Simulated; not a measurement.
Pyrite PtSb2 was calculated with revPBE (plane waves, PAW).

Input file:

Input:
```yaml
crystal:
  lattice:
    - [6.5834759741, 0.0, 0.0]
    - [0.0, 6.5834759741, 0.0]
    - [0.0, 0.0, 6.5834759741]
  atoms:
    - { symbol: Sb, position: [0.6249403508, 0.8750596492, 0.1249403508] }
    - { symbol: Sb, position: [0.1249403508, 0.6249403508, 0.8750596492] }
    - { symbol: Sb, position: [0.6249403508, 0.6249403508, 0.6249403508] }
    - { symbol: Sb, position: [0.3750596492, 0.3750596492, 0.3750596492] }
    - { symbol: Sb, position: [0.8750596492, 0.1249403508, 0.6249403508] }
    - { symbol: Sb, position: [0.8750596492, 0.3750596492, 0.1249403508] }
    - { symbol: Sb, position: [0.1249403508, 0.8750596492, 0.3750596492] }
    - { symbol: Sb, position: [0.3750596492, 0.1249403508, 0.8750596492] }
    - { symbol: Pt, position: [0.0, 0.5, 0.5] }
    - { symbol: Pt, position: [0.5, 0.0, 0.5] }
    - { symbol: Pt, position: [0.0, 0.0, 0.0] }
    - { symbol: Pt, position: [0.5, 0.5, 0.0] }
basis:
  ecutwfc: 520
  ecutrho_ratio: 4
  xc_grid: 2
kpoints:
  mp_grid: { grid: [6, 6, 6] }
  band_path:
    path:
      - [0.0, 0.0, 0.0]
      - [0.0, 0.125, 0.0]
      - [0.0, 0.25, 0.0]
      - [0.0, 0.375, 0.0]
      - [0.0, 0.5, 0.0]
      - [0.125, 0.5, 0.0]
      - [0.25, 0.5, 0.0]
      - [0.375, 0.5, 0.0]
      - [0.5, 0.5, 0.0]
      - [0.416667, 0.416667, 0.0]
      - [0.333333, 0.333333, 0.0]
      - [0.25, 0.25, 0.0]
      - [0.166667, 0.166667, 0.0]
      - [0.083333, 0.083333, 0.0]
      - [0.0625, 0.0625, 0.0625]
      - [0.125, 0.125, 0.125]
      - [0.1875, 0.1875, 0.1875]
      - [0.25, 0.25, 0.25]
      - [0.3125, 0.3125, 0.3125]
      - [0.375, 0.375, 0.375]
      - [0.4375, 0.4375, 0.4375]
      - [0.5, 0.5, 0.5]
      - [0.416667, 0.5, 0.416667]
      - [0.333333, 0.5, 0.333333]
      - [0.25, 0.5, 0.25]
      - [0.166667, 0.5, 0.166667]
      - [0.083333, 0.5, 0.083333]
      - [0.5, 0.5, 0.375]
      - [0.5, 0.5, 0.25]
      - [0.5, 0.5, 0.125]
      - [0.5, 0.375, 0.0]
      - [0.5, 0.25, 0.0]
      - [0.5, 0.125, 0.0]
      - [0.5, 0.0, 0.0]
    npoints: 1
hamiltonian:
  xc: revpbe
  dispersion: none
  pseudopotentials: { kind: paw }
scf:
  occupations: { method: fermi_dirac, width: 0.01 }
  convergence: { dr2_threshold: 0.0000000012 }
output:
  forces: true
  stress: true
  eigenvalues: true
  write_bands: true
```

The run printed, among other lines:

```
Crystal: 12 atoms, lattice volume = 285.342 Å³
Basis set: ecut = 520 eV, 7689 PW (Γ), exchange–correlation on 100×100×100 points (8 copies of the dense FFT grid, shifted against one another)
Bands: 116, of which v1, the nominal top of the filled ones, is band 96 counted from 1 (95 counted from 0)
Symmetry: 24 space group operations
Space group: Pa-3 (ITA 205), of the structure as read, at distance tolerance 6.6e-5 Å
k-points: 24 of 216
Functional: x = revpbe(κ = 1.245, μ = 0.2195149727645171), c = pbe(β = 0.06672455060314922)
SCF iter   1: F=—  HF=-102062.182965 eV  |F-HF|=—  |Δ(HF+E_count)|=         —  Δρ=2.70e-3  dr2=1.64e-2
SCF iter   2: F=—  HF=-102062.183157 eV  |F-HF|=—  |Δ(HF+E_count)|=   1.91e-4  Δρ=1.40e-3  dr2=4.11e-3
  ...
SCF iter   7: F=—  HF=-102062.183672 eV  |F-HF|=—  |Δ(HF+E_count)|=   9.52e-8  Δρ=1.03e-6  dr2=2.71e-9
SCF iter   8: F=-102062.183672 eV  HF=-102062.183672 eV  |F-HF|=2.76e-10  |Δ(HF+E_count)|=   2.07e-9  Δρ=4.24e-7  dr2=5.47e-10
SCF 1 converged in 8 iterations: F = -102062.183672 eV  dr2 = 5.47e-10
SCF converged after 8 iterations
Free energy (F): -102062.183672 eV
Internal energy: -102062.182559 eV  (E = F + TS)
E sigma→0 (E₀):  -102062.183115 eV
Fermi energy:    13.449880 eV
--- Forces (eV/Å), atoms counted from 1 ---
  atom   1  Sb     0.00010100    -0.00010100     0.00010100
  atom   2  Sb     0.00010100     0.00010100    -0.00010100
  atom   3  Sb     0.00010100     0.00010100     0.00010100
  atom   4  Sb    -0.00010100    -0.00010100    -0.00010100
  atom   5  Sb    -0.00010100     0.00010100     0.00010100
  atom   6  Sb    -0.00010100    -0.00010100     0.00010100
  atom   7  Sb     0.00010100    -0.00010100    -0.00010100
  atom   8  Sb    -0.00010100     0.00010100    -0.00010100
  atom   9  Pt     0.00000000    -0.00000000     0.00000000
  atom  10  Pt     0.00000000    -0.00000000     0.00000000
  atom  11  Pt     0.00000000    -0.00000000     0.00000000
  atom  12  Pt     0.00000000    -0.00000000    -0.00000000
--- Stress (GPa, compression-positive) ---
        0.010111      -0.000000       0.000000
       -0.000000       0.010111       0.000000
        0.000000       0.000000       0.010111
  P = ⅓ Tr σ = 0.0101 GPa (0.101 kbar)
```

The PAW data were made under PBE.

Note: the gap of the solid is closed in this run. Note: this level, run scalar-relativistically (without spin–orbit coupling), leaves the solid without a gap, although one is measured.
